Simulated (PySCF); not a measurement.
# [BPH4]− (SMILES [BH2-]P): USVWN5/STO-6G

What is the vertical ionisation energy of [BPH4]− at USVWN5/STO-6G? 

Program for the calculation: PySCF 2.14.0.

4 further runs of the same task are left out: 4 set aside as unsound or not needed.

### 1 The molecule

The species is [BPH4]− (6 atoms), meant as a doublet with charge -1. SMILES: `[BH2-]P`. The coordinates come from a GFN2-xTB relaxation.

Bond lengths: B1–P2 1.844 Å, B1–H3 1.195 Å, B1–H4 1.190 Å, P2–H5 1.440 Å, P2–H6 1.441 Å. Angles: B1–P2–H5 104.9°, B1–P2–H6 105.2°, P2–B1–H3 122.3°, P2–B1–H4 117.6°, H5–P2–H6 84.4°, H3–B1–H4 120.1°.

### 2 The energy at USVWN5/STO-6G

input.xyz

```xyz
6

B      0.058330    -0.904490    -0.063420
P      0.594500     0.859390    -0.069700
H     -1.074820    -1.226640     0.137320
H      0.887520    -1.733390    -0.266300
H     -0.421990     1.553630    -0.816460
H     -0.043540     1.451500     1.078550
```

calc.py

```python
# [BH2-]P
from pyscf import gto, dft

mol = gto.Mole()
mol.atom = 'input.xyz'
mol.charge = -1
mol.spin = 1
mol.max_memory = 1860
mol.verbose = 4
mol.basis = 'sto-6g'
mol.build()

calc0 = dft.UKS(mol)
calc0.xc = 'svwn'
calc0.grids.level = 5
calc0.conv_tol = 1e-10
calc0.kernel()
if not calc0.converged:
    calc0 = calc0.newton().run(calc0.mo_coeff, calc0.mo_occ)

e_final = calc0.e_tot
print('E = %.10f Eh' % e_final)
```

Command:

```
OMP_NUM_THREADS=1 python calc.py
```

Standard output:

```text
PySCF version 2.14.0

[... 94 lines left out ...]
converged SCF energy = -365.490925307572  <S^2> = 0.75292104  2S+1 = 2.0029189
E = -365.4909253076 Eh
```

Wall time 4.2 s (1 thread of AMD EPYC 7R43 (Zen 3), shared host); peak memory 0.14 GiB.

### 3 Singlet neutral BPH4

job.py

```python
from pyscf import gto, dft

molecule = gto.M(
    atom='''
B    0.058330  -0.904490  -0.063420
P    0.594500   0.859390  -0.069700
H   -1.074820  -1.226640   0.137320
H    0.887520  -1.733390  -0.266300
H   -0.421990   1.553630  -0.816460
H   -0.043540   1.451500   1.078550
''',
    max_memory=1860,
    verbose=3,
    charge=0,
    basis='sto-6g',
)

myscf = dft.RKS(molecule)
myscf.xc = 'svwn'
myscf.conv_tol = 1e-10
myscf.grids.level = 5
myscf.kernel()
if not myscf.converged:
    myscf = myscf.newton().run(myscf.mo_coeff, myscf.mo_occ)

etot = myscf.e_tot
print('Final energy', etot)
```

Command:

```
OMP_NUM_THREADS=1 python job.py
```

Standard output:

```text
converged SCF energy = -365.620941360845
Final energy -365.6209413608446
```

Run time: 3.6 s. Hardware: 1 thread of AMD EPYC 7R43 (Zen 3), shared host; peak memory 0.14 GiB.

### 4 What came out

At USVWN5/STO-6G:

| quantity | value |
| --- | --- |
| doublet [BPH4]−: total energy | -365.49093 Eh |
| doublet [BPH4]−: HOMO energy (highest over α and β) | 8.22 eV |
| doublet [BPH4]−: LUMO energy (lowest over α and β) | 10.08 eV |
| doublet [BPH4]−: ⟨S²⟩ | 0.753 |
| singlet neutral BPH4: total energy | -365.62094 Eh |
| singlet neutral BPH4: dipole moment | 0.96 D |
| singlet neutral BPH4: HOMO energy | -2.32 eV |
| singlet neutral BPH4: LUMO energy | -0.97 eV |
| singlet neutral BPH4: HOMO–LUMO gap | 1.35 eV |
| vertical detachment energy (to the singlet neutral) | -3.538 eV |

What this shows: The species is unbound against losing an electron at this level, by 3.54 eV (−341 kJ/mol); missing correlation or diffuse functions can give that sign where the real anion is bound. Only the singlet of the ionised species was computed; a triplet could lie lower. In a minimal basis such a difference can be off by several eV, whatever the method. Mulliken charges (doublet [BPH4]−) run from -0.38 on B1 to +0.02 on P2. Mulliken charges (singlet neutral BPH4) run from -0.04 on H5 to +0.15 on P2; they depend strongly on the basis.
